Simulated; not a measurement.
# P₂+ (doublet): the correlation ladder at distance P1–P2 = 3.701 Å, 6-31G

The task here is to estimate one member of a computed series from the others.

Computed with an electronic-structure code, Gaussian basis. Level: 6-31G, core rule «outside noble gas», up to 10 orbitals frozen.

To be run: UHF; CCSD(T) on ROHF; CCSD(T) on UHF; BCCD(T) on ROHF; CISD as a restricted active space (open shells left free, so some higher excitations enter); CCSDT(Q) on ROHF; CCSDT(Q) on UHF; CISDTQ; CCSDTQ on ROHF; CASSCF and MRCISD+Q, 3 electrons in 3 orbitals; CASSCF and NEVPT2, 3 electrons in 3 orbitals; CASSCF and MRCISD+Q, 9 electrons in 8 orbitals; CASSCF and MRCISD+Q(relaxed), 9 electrons in 8 orbitals; CASSCF and NEVPT2, 9 electrons in 8 orbitals; Full CI; Full CI in the symmetry of the determinant.

35 further runs of the same task are left out: 8 for a known fault of the program, 22 that didn't finish, 5 set aside as unsound or not needed. Runs told in other sessions of the task aren't counted.

## The system

The geometry derives from a PBE0/def2-TZVP stationary point (not a proven minimum). One bond is set to the value named and the two fragments are kept rigid.

2 atoms, charge 1, spin multiplicity 2.

Atoms are counted from 1 here; the program's logs count them from 0.

No contacts short enough for the rule that draws bonds.

As a file:

```xyz
2
charge 1, multiplicity 2
P     0.0000    0.0000    0.0000
P     0.0000    0.0000    3.7010
```

Set-up of the first run:

in.yaml reads:

```yaml
crystal:
  periodic: [false, false, false]
  atoms:
    - {symbol: P, position_ang: [0.000000, 0.000000, 0.000000]}
    - {symbol: P, position_ang: [0.000000, 0.000000, 3.701000]}
basis:
  gaussian: {orbitals: 6-31G}
total_charge: 1
magnetization: {spin_polarized: true, initial_magnetization: 1}
hamiltonian: {xc: hf}
output: {orbitals: {seedname: orbitals}}
```

Run with:

```bash
dft run in.yaml --threads 1 --pin off --events-out ev --progress --plain --max-ram 2393MiB
```

Steps of the session up to this table: UHF; CCSD(T) on ROHF; CCSD(T) on UHF; BCCD(T) on ROHF; CISD as a restricted active space (open shells left free, so some higher excitations enter); CCSDT(Q) on ROHF; CCSDT(Q) on UHF; CISDTQ; CCSDTQ on ROHF; CASSCF and MRCISD+Q, 3 electrons in 3 orbitals; CASSCF and NEVPT2, 3 electrons in 3 orbitals; CASSCF and MRCISD+Q, 9 electrons in 8 orbitals; CASSCF and MRCISD+Q(relaxed), 9 electrons in 8 orbitals; CASSCF and NEVPT2, 9 electrons in 8 orbitals; Full CI; Full CI in the symmetry of the determinant.

One table of the session follows, with a row left open; its other results are not shown here.

It belongs to the step «Misses and costs». 

| method | from FCI (meV) |
| --- | --- |
| UHF | +1270.7 |
| UMP2 | +509.3 |
| UCCSD | +39.3 |
| UCCSD(T) | -24.6 |
| UCCSDT | +112.8 |
| UCCSDT(Q) | +88.8 |
| CASSCF valence | +898.6 |
| NEVPT2 valence | +402.0 |
| MRCISD valence | +162.1 |
| MRCISD+Q valence | +146.0 |
| MRCISD+Q(relaxed) valence | ? |
| FCI | 0 |

Estimate the missing values for MRCISD+Q(relaxed) valence.

As computed: from FCI (meV): +57.5. In the column «from FCI (meV)» it lies between UCCSD (+39.3) and UCCSDT(Q) (+88.8).

Left out of the table: CASSCF pair, NEVPT2 pair, MRCISD pair, MRCISD+Q pair (the active space lost an orbital or holds another state than full CI finds).

To keep in mind: The report flags that the cluster equations may have other roots. Left out of the table: ROHF, RMP2, CISD, RCCSD, RCCSD(T), BCCD(T), RCCSDT, CISDTQ, RCCSDT(Q), RCCSDTQ (another determinant or state than the rows shown). The program flags UCCSD(T), UCCSDT(Q) as in doubt, so those rows may rest on another solution. UCCSD(T) falls below full CI: unrestricted runs freeze a spin-polarised core, another one than full CI's, and coupled cluster isn't variational. Levels on UHF freeze UHF's core orbitals, full CI those of ROHF, so the U rows can settle a little off it for that reason alone. Warnings in the runs' records: large orbital response.

Time and hardware: 16 timed runs behind this (inputs of 2 atoms) needed 0.42 to 95 s of wall time each (median 6.2 s), on one thread of Arm Neoverse V2. Among them: CCSD(T)/6-31G (2 runs), 4.3 to 8 s each; BCCD(T)/6-31G, 8.5 s; CCSDT(Q)/6-31G (2 runs), 17 to 18 s each; CCSDTQ/6-31G, 87 s. Each time covers all that its run computed. The hosts were shared, so the times are rough. The program was a development build.
